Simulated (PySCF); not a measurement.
Simulated C 1s region for isoxazole (`c1nocc1`), binding energy against the vacuum level.

Every computed line was given a Gaussian of 1.0 eV full width at half maximum and an area set by the number of equivalent atoms; the highest printed point is 100. Computed with PySCF, delta-SCF UKS SCAN, pcX-2 on the ionised atom, pcseg-1 elsewhere, spin-free X2C.

```tsv
binding energy (eV)	intensity
289.8	0
289.9	0
290.0	1
290.1	2
290.2	3
290.3	6
290.4	10
290.5	15
290.6	22
290.7	31
290.8	41
290.9	51
291.0	61
291.1	71
291.2	78
291.3	84
291.4	89
291.5	92
291.6	94
291.7	96
291.8	98
291.9	99
292.0	100
292.1	100
292.2	99
292.3	98
292.4	94
292.5	89
292.6	83
292.7	74
292.8	64
292.9	53
293.0	42
293.1	32
293.2	23
293.3	16
293.4	10
293.5	6
293.6	4
293.7	2
293.8	1
293.9	1
294.0	0
```

Count the maxima, the lines and the sites behind this envelope.

The curve has 1 maximum (at 292.1 eV). Under it lie 3 lines from 3 inequivalent carbon sites. At this width some lines have no maximum of their own.

Decompose the envelope and assign each component. Numbering: `[cH:1]1[cH:2][n:3][o:4][cH:5]1`.

```json
{"position (eV)": "291.22", "relative area": "1", "line": "C 1s", "atoms": "C1", "environment": "aromatic CH carbon"}
{"position (eV)": "291.93", "relative area": "1", "line": "C 1s", "atoms": "C2", "environment": "aromatic CH next to a ring nitrogen"}
{"position (eV)": "292.58", "relative area": "1", "line": "C 1s", "atoms": "C5", "environment": "aromatic CH next to a ring oxygen"}
```

What are the centre and the root-mean-square width of the whole band?

The area-weighted mean of the lines is 291.91 eV. Their own spread about it is 0.55 eV (rms) and each Gaussian has σ = 1.0/2.355 = 0.42 eV; the variances add, which gives 0.70 eV.

Lowest listed C 1s: C1, bonded to 2 C (aromatic in the SMILES) and H. Highest, 1.36 eV above it: C5, bonded to O (aromatic in the SMILES), C (aromatic in the SMILES) and H. Summing the Pauling electronegativity differences to the bonded atoms, each weighted by its formal bond order, gives -0.35 for the lowest site and +0.99 for the highest; no listed site has a larger sum than the highest.

The curve has no shake-up lines and no vibrational structure. Isolated species at its PBE0-D3(BJ)/def2-SVP geometry, gas phase.

Time and hardware: the PySCF run behind this (8 atoms in its input) needed 20 s on one thread (processor not recorded).
